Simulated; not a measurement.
A geometry optimisation was started from the structure below. AlH3, multiplicity 1.

```xyz
4

Al    -0.0174    -0.0320     0.0042
H      0.6512    -0.4216     1.3427
H     -0.3125     1.5111    -0.2738
H     -0.3214    -1.0576    -1.0731
```
Charge 0, spin multiplicity 1.

Question: Does this structure survive relaxation with PBE/def2-TZVP, unrestricted as run, and what comes out?

Answer: After 4 energy evaluations the energy has fallen by 1.45 kcal/mol and the intended bonds are there, in a shape that is trigonal planar. The end point (D3h): minimum.

Final distances Al1–H2 1.596 Å, Al1–H3 1.596 Å, Al1–H4 1.596 Å; angles at Al1 120, 120, 120°.

No other multiplicity that converged ends lower. At the end point <S²> = 0.00. Bonds are judged by distance (1.2 times the sum of covalent radii, 1.32 for bridging hydrogen, 1.5 where pieces are held stiffly; atoms across a flat four-ring of two O, N, S or halogen bridges, and doubly bridged s-block atoms, are not joined).
